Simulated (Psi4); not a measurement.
**BH2ClO (SMILES OBCl) at PBE/6-31G(d) (spherical functions, ints tolerance 1e-06, sweep point 3)**

Aim: the vertical singlet–triplet gap of BH2ClO at PBE/6-31G* (spherical functions, ints tolerance 1e-06, sweep point 3), from 2 runs. 

The calculation is run with Psi4 1.11.

16 further runs of the same task are left out: 10 that didn't finish, 6 set aside as unsound or not needed. Runs told in other sessions of the task aren't counted.

## Step 1: The structure to begin with

The species is BH2ClO (5 atoms), meant as a singlet with charge 0. As SMILES, `OBCl`. The shape is that of a PBE0-D4/def2-TZVP optimisation. This is one conformer, not always the lowest.

Bond lengths: O1–B2 1.340 Å, B2–Cl3 1.766 Å, O1–H4 0.963 Å, B2–H5 1.189 Å. Angles: O1–B2–Cl3 121.0°, O1–B2–H5 119.8°, Cl3–B2–H5 119.2°, B2–O1–H4 113.9°.

## Step 2: The energy at PBE/6-31G(d) (spherical functions, ints tolerance 1e-06, sweep point 3)

Contents of calc.inp:

```
memory 1.6 GB

molecule {
  0 1
  O     -1.63140056    -1.16898458    -0.00548021
  B      0.71620620    -0.25927042     0.26059323
  Cl     1.49023802     2.82703028    -0.74700874
  H     -2.79244829     0.00226767    -0.77422079
  H      2.31170197    -1.54031576     1.18788184
  units au
  symmetry c1
}

set basis 6-31G*
set reference rks
set puream true
set scf_type direct
set dft_radial_points 99
set dft_spherical_points 590
set ints_tolerance 1e-06
set maxiter 60

energy("pbe")
```

Launch:

```bash
$ psi4 calc.inp calc.out -n 1
```

calc.out, shortened:

```text
[...]
  Running in c1 symmetry.
[...]
  Nuclear repulsion =   84.721670250700868
[...]
  Multiplicity = 1
[...]
  Nalpha       = 16
  Nbeta        = 16
[...]
    Number of basis functions: 50
[...]
   @DF-RKS iter   1:  -561.05062897067523   -1.14588e-01   1.27472e-02 DIIS/ADIIS
[...]
   @RKS iter  13:  -561.22216952081953   -3.86774e-09   3.12312e-07 DIIS
[...]
    Orbital Energies [Eh]
    ---------------------
    Doubly Occupied:
       1A   -100.656810     2A    -18.810712     3A     -9.173763
       4A     -6.995599     5A     -6.990030     6A     -6.988225
       7A     -6.567520     8A     -0.969432     9A     -0.761502
      10A     -0.535928    11A     -0.424947    12A     -0.383783
      13A     -0.349491    14A     -0.308816    15A     -0.290865
      16A     -0.277344
[...]
  @RKS Final Energy:  -561.22216952081953
   => Energetics <=
    Nuclear Repulsion Energy =             84.7216702507008677
    One-Electron Energy =                -941.5594487254483056
    Two-Electron Energy =                 336.9968646030129094
    DFT Exchange-Correlation Energy =     -41.3812556490850199
    Empirical Dispersion Energy =           0.0000000000000000
    VV10 Nonlocal Energy =                  0.0000000000000000
    Total Energy =                       -561.2221695208195342
[...]
 Multipole Moments:
 ------------------------------------------------------------------------------------
     Multipole            Electronic (a.u.)      Nuclear  (a.u.)        Total (a.u.)
 ------------------------------------------------------------------------------------
 L = 1.  Multiply by 2.5417464519 to convert [e a0] to [Debye]
 Dipole X            :          0.7917278           -1.3289311           -0.5372033
 Dipole Y            :          2.0294275           -2.0113007            0.0181268
 Dipole Z            :         -0.5873593            0.4375798           -0.1497795
 Magnitude           :                                                    0.5579873
[...]
```

Wall time 9.3 s (1 thread of AMD EPYC 7B13 (Zen 3), shared host); peak memory 0.58 GiB.

## Step 3: The triplet at the same level

Contents of job.in:

```
memory 1.6 GB

molecule system {
  0 3
  O     -1.63140056    -1.16898458    -0.00548021
  B      0.71620620    -0.25927042     0.26059323
  Cl     1.49023802     2.82703028    -0.74700874
  H     -2.79244829     0.00226767    -0.77422079
  H      2.31170197    -1.54031576     1.18788184
  units au
  symmetry c1
}

set {
  basis                   6-31G*
  reference               uks
  puream                  true
  scf_type                direct
  dft_radial_points       99
  dft_spherical_points    590
  ints_tolerance          1e-06
  maxiter                 100
  d_convergence           1e-06
  soscf                   true
  soscf_start_convergence 0.001
}

energy("pbe")
```

Launch:

```bash
$ psi4 -n 1 job.in job.out
```

job.out, shortened:

```text
[...]
  Running in c1 symmetry.
[...]
  Nuclear repulsion =   84.721670250700868
[...]
  Multiplicity = 3
[...]
  Nalpha       = 17
  Nbeta        = 15
[...]
    Number of basis functions: 50
[...]
   @DF-UKS iter   1:  -560.63092761221901    3.05113e-01   1.61152e-02 DIIS/ADIIS
[...]
   @UKS iter  96:  -560.97866010147629   -1.99527e-07   5.06878e-07 SOKS, nmicro=conv
[...]
   @S^2 Observed:                2.002438601E+00
[...]
    Orbital Energies [Eh]
    ---------------------
    Alpha Occupied:
       1A   -100.705939     2A    -18.814120     3A     -9.219735
       4A     -7.044394     5A     -7.037678     6A     -7.032295
       7A     -6.508694     8A     -0.975546     9A     -0.796455
      10A     -0.536460    11A     -0.441685    12A     -0.394757
      13A     -0.366185    14A     -0.328470    15A     -0.321307
      16A     -0.309888    17A     -0.049680
    Alpha Virtual:
      18A      0.030960    19A      0.063742    20A      0.171912
      21A      0.185356    22A      0.318201    23A      0.369135
      24A      0.374165    25A      0.392612    26A      0.405807
[...]
  @UKS Final Energy:  -560.97866010147629
   => Energetics <=
    Nuclear Repulsion Energy =             84.7216702507008677
    One-Electron Energy =                -940.8791135959098710
    Two-Electron Energy =                 336.5342451144842357
    DFT Exchange-Correlation Energy =     -41.3554618707516113
    Empirical Dispersion Energy =           0.0000000000000000
    VV10 Nonlocal Energy =                  0.0000000000000000
    Total Energy =                       -560.9786601014762937
  UHF NO Occupations:
  HONO-2 :   15  A 1.9994064
  HONO-1 :   16  A 1.0000000
[...]
 Multipole Moments:
 ------------------------------------------------------------------------------------
     Multipole            Electronic (a.u.)      Nuclear  (a.u.)        Total (a.u.)
 ------------------------------------------------------------------------------------
 L = 1.  Multiply by 2.5417464519 to convert [e a0] to [Debye]
 Dipole X            :          0.8175149           -1.3289311           -0.5114162
 Dipole Y            :          2.4724533           -2.0113007            0.4611526
 Dipole Z            :         -0.7601832            0.4375798           -0.3226034
 Magnitude           :                                                    0.7604480
[...]
```

It took 1.7 min on 1 thread of AMD EPYC 7B13 (Zen 3), shared host; peak memory 0.58 GiB.

## Step 4: Summary of results

Level: PBE/6-31G* (spherical functions, ints tolerance 1e-06, sweep point 3).

| quantity | value |
| --- | --- |
| singlet: total energy | -561.22217 Eh |
| singlet: dipole moment | 1.42 D |
| singlet: HOMO energy | -7.55 eV |
| singlet: LUMO energy | -1.04 eV |
| singlet: HOMO–LUMO gap | 6.51 eV |
| triplet: total energy | -560.97866 Eh |
| triplet: dipole moment | 1.93 D |
| triplet: HOMO energy (highest over α and β) | -1.35 eV |
| triplet: ⟨S²⟩ | 2.002 |
| vertical energy of the triplet above the singlet | 6.626 eV |

In words: At this shape the triplet lies 6.63 eV (639 kJ/mol) above the singlet.
